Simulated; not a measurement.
**Relaxing BaAlGe**

Level of theory: DFT PBE, scalar-relativistic, plane waves, PAW. Cutoff 420 eV, Γ-centred k mesh, Gaussian smearing, no spin polarisation in the final step.

BaAlGe was placed on the sites of a reported MgMnGe cell (P4/nmm, No. 129), with Ba in place of Mg, Al in place of Mn, at a guessed volume.

```
CELL_PARAMETERS angstrom
4.71786 0.00000 0.00000
0.00000 4.71786 0.00000
0.00000 0.00000 7.78625
ATOMIC_POSITIONS crystal
Ba 0.50000 0.00000 0.16230
Ba 0.00000 0.50000 0.83770
Al 0.00000 0.00000 0.50000
Al 0.50000 0.50000 0.50000
Ge 0.50000 0.00000 0.74830
Ge 0.00000 0.50000 0.25170
```

Cell and atoms relax at zero pressure; the relaxation can't lower the symmetry of the start. After a coarse first stage the cell is made exact in the group found at 0.06 Å.

The zero of energy is the elements' standard structures at the same level; no fitted shifts are applied.

Problem. What does it relax into?

Solution. Conventional cell: a = 4.357 Å, c = 9.872 Å. Ba is coordinated by 4 Ge at 3.38 Å and 4 Al at 3.61 Å; Al is coordinated by 4 Ge at 2.65 Å and 4 Al at 3.08 Å (next Ba at 3.61 Å); Ge has 4 Al at 2.65 Å.

Space group P4/nmm:1 (No. 129). a = 4.357 Å, b = 4.357 Å, c = 9.872 Å, α = 90.00°, β = 90.00°, γ = 90.00°
```
atom site symmetry x y z
  Ba    2c       4mm  0.5000  0.0000  0.2080
  Al    2b      -4m2  0.0000  0.0000  0.5000
  Ge    2c       4mm  0.5000  0.0000  0.6522
```

Problem. What are its volume, energy, density and gap?

Solution. The volume per atom is 31.23 Å³, the density is 4.20 g/cm³ and the energy over the elements is -0.41 eV/atom. The gap on the 10×10×4 mesh is 0 eV (a metal).

The final run used a 10×10×4 mesh on its 6-atom cell and 0.10 eV smearing. The k mesh leaves about 4 meV/atom of noise in metals. A structure relaxed within its symmetry needn't be a true minimum.

Cost: 4 runs of about 3.3 core-minutes in all, on Intel Xeon 6975P-C (Granite Rapids) (shared hosts).